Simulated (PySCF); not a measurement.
CH4S, charge -1, doublet, at the geometry of the source list (a state made from the parent by changing its charge; the spin is typed, not shown lowest) (in this run its highest filled SCF level lies above zero, so its values depend strongly on the basis, on diffuse functions most of all); CCSD(T)/def2-SVP (PySCF).

Here is a job for PySCF.
```python
from pyscf import gto, scf, cc

mol = gto.Mole()
mol.atom = '''
    C    -0.50390000   -0.01360000    0.01140000
    S     1.12520000    0.78930000   -0.10180000
    H    -0.59580000   -0.52580000    0.96380000
    H    -1.23950000    0.78140000   -0.05410000
    H    -0.63110000   -0.70500000   -0.81550000
    H     1.84520000   -0.32630000   -0.00380000
'''
mol.basis = 'def2-svp'
mol.charge = -1
mol.spin = 1
mol.verbose = 4
mol.build()

mf = scf.UHF(mol)
mf.kernel()

mycc = cc.CCSD(mf)
mycc.kernel()
et = mycc.ccsd_t()
print('E(CCSD(T)) = %.10f' % (mycc.e_tot + et))
```

The log (banner, timings and long lists left out):

```
PySCF version 2.14.0

[INPUT] verbose = 4
[INPUT] num. atoms = 6
[INPUT] num. electrons = 27
[INPUT] charge = -1
[INPUT] spin (= nelec alpha-beta = 2S) = 1
[INPUT] symmetry False subgroup None
[INPUT] Mole.unit = angstrom
[INPUT] Symbol           X                Y                Z      unit          X                Y                Z       unit  Magmom
[INPUT]  1 C     -0.503900000000  -0.013600000000   0.011400000000 AA   -0.952232994168  -0.025700275294   0.021542877820 Bohr   0.0
[INPUT]  2 S      1.125200000000   0.789300000000  -0.101800000000 AA    2.126319835361   1.491560830119  -0.192374119481 Bohr   0.0
[INPUT]  3 H     -0.595800000000  -0.525800000000   0.963800000000 AA   -1.125898825016  -0.993617996296   1.821318038856 Bohr   0.0
[INPUT]  4 H     -1.239500000000   0.781400000000  -0.054100000000 AA   -2.342315531398   1.476631993735  -0.102234183339 Bohr   0.0
[INPUT]  5 H     -0.631100000000  -0.705000000000  -0.815500000000 AA   -1.192606157213  -1.332256917818  -1.541071654583 Bohr   0.0
[INPUT]  6 H      1.845200000000  -0.326300000000  -0.003800000000 AA    3.486922645047  -0.616617634446  -0.007180959273 Bohr   0.0

nuclear repulsion = 56.4424557854179
number of shells = 26
number of NR pGTOs = 88
number of NR cGTOs = 52
basis = def2-svp
ecp = {}

******** <class 'pyscf.scf.uhf.UHF'> ********
method = UHF
initial guess = minao
damping factor = 0
level_shift factor = 0
DIIS = <class 'pyscf.scf.diis.CDIIS'>
diis_start_cycle = 1
diis_space = 8
diis_damp = 0
SCF conv_tol = 1e-09
SCF conv_tol_grad = None
SCF max_cycles = 50
direct_scf = True
direct_scf_tol = 1e-13
number electrons alpha = 14  beta = 13
Set gradient conv threshold to 3.16228e-05
init E= -437.552166940087

cycle= 1 E= -437.372500971598  delta_E= 0.18  |g|= 0.21  |ddm|= 6.46
cycle= 2 E= -437.405072100959  delta_E= -0.0326  |g|= 0.0846  |ddm|= 2.16
cycle= 3 E= -437.409660399354  delta_E= -0.00459  |g|= 0.0218  |ddm|= 0.241
cycle= 4 E= -437.41076513004  delta_E= -0.0011  |g|= 0.00975  |ddm|= 0.384
cycle= 5 E= -437.411201880023  delta_E= -0.000437  |g|= 0.00777  |ddm|= 0.269
cycle= 6 E= -437.411534741379  delta_E= -0.000333  |g|= 0.00586  |ddm|= 0.276
cycle= 7 E= -437.411928490888  delta_E= -0.000394  |g|= 0.00392  |ddm|= 0.489
cycle= 8 E= -437.41216758659  delta_E= -0.000239  |g|= 0.00237  |ddm|= 0.555
cycle= 9 E= -437.412235983898  delta_E= -6.84e-05  |g|= 0.0019  |ddm|= 0.272
cycle= 10 E= -437.412298042644  delta_E= -6.21e-05  |g|= 0.00158  |ddm|= 0.33
cycle= 11 E= -437.412357714648  delta_E= -5.97e-05  |g|= 0.000923  |ddm|= 0.46
cycle= 12 E= -437.412382178397  delta_E= -2.45e-05  |g|= 0.000458  |ddm|= 0.407
cycle= 13 E= -437.412384259249  delta_E= -2.08e-06  |g|= 0.00023  |ddm|= 0.086
cycle= 14 E= -437.412384785143  delta_E= -5.26e-07  |g|= 0.000103  |ddm|= 0.0612
cycle= 15 E= -437.412384809836  delta_E= -2.47e-08  |g|= 5.38e-05  |ddm|= 0.00632
cycle= 16 E= -437.412384823149  delta_E= -1.33e-08  |g|= 1.7e-05  |ddm|= 0.00878
cycle= 17 E= -437.412384823738  delta_E= -5.89e-10  |g|= 7.92e-06  |ddm|= 0.000206
Extra cycle  E= -437.412384823837  delta_E= -9.88e-11  |g|= 5.35e-06  |ddm|= 7.17e-05
converged SCF energy = -437.412384823837  <S^2> = 0.75879928  2S+1 = 2.00878

******** <class 'pyscf.cc.uccsd.UCCSD'> ********
CC2 = 0
CCSD nocc = (np.int64(14), np.int64(13)), nmo = (52, 52)
max_cycle = 50
direct = 0
conv_tol = 1e-07
conv_tol_normt = 1e-06
diis_space = 6
diis_start_cycle = 0
diis_start_energy_diff = 1e+09
Init t2, MP2 energy = -0.314882623956746
Init E_corr(UCCSD) = -0.314882623987938
cycle = 1  E_corr(UCCSD) = -0.335751787633884  dE = -0.0208691636  norm(t1,t2) = 0.0686995
cycle = 2  E_corr(UCCSD) = -0.343313134841041  dE = -0.00756134721  norm(t1,t2) = 0.0268038
cycle = 3  E_corr(UCCSD) = -0.345972744574465  dE = -0.00265960973  norm(t1,t2) = 0.0192814
cycle = 4  E_corr(UCCSD) = -0.346981565434579  dE = -0.00100882086  norm(t1,t2) = 0.0120348
cycle = 5  E_corr(UCCSD) = -0.346610473834197  dE = 0.0003710916  norm(t1,t2) = 0.0084638
cycle = 6  E_corr(UCCSD) = -0.346627455124452  dE = -1.69812903e-05  norm(t1,t2) = 0.00300806
cycle = 7  E_corr(UCCSD) = -0.346751674078123  dE = -0.000124218954  norm(t1,t2) = 0.0019434
cycle = 8  E_corr(UCCSD) = -0.346736063620256  dE = 1.56104579e-05  norm(t1,t2) = 0.00133359
cycle = 9  E_corr(UCCSD) = -0.346734186638917  dE = 1.87698134e-06  norm(t1,t2) = 0.000758548
cycle = 10  E_corr(UCCSD) = -0.346718780659726  dE = 1.54059792e-05  norm(t1,t2) = 0.000286584
cycle = 11  E_corr(UCCSD) = -0.346718410800488  dE = 3.69859239e-07  norm(t1,t2) = 9.71658e-05
cycle = 12  E_corr(UCCSD) = -0.346717986593491  dE = 4.24206997e-07  norm(t1,t2) = 4.78386e-05
cycle = 13  E_corr(UCCSD) = -0.346718852491113  dE = -8.65897622e-07  norm(t1,t2) = 2.34022e-05
cycle = 14  E_corr(UCCSD) = -0.346719044678143  dE = -1.9218703e-07  norm(t1,t2) = 1.14749e-05
cycle = 15  E_corr(UCCSD) = -0.346718892928718  dE = 1.51749424e-07  norm(t1,t2) = 4.68244e-06
cycle = 16  E_corr(UCCSD) = -0.346718878612921  dE = 1.43157973e-08  norm(t1,t2) = 1.55854e-06
cycle = 17  E_corr(UCCSD) = -0.346718876994366  dE = 1.61855551e-09  norm(t1,t2) = 6.86129e-07
UCCSD converged
E(UCCSD) = -437.7591037008311  E_corr = -0.3467188769943656
UCCSD(T) correction = -0.0104016540972011
E(CCSD(T)) = -437.7695053549
```
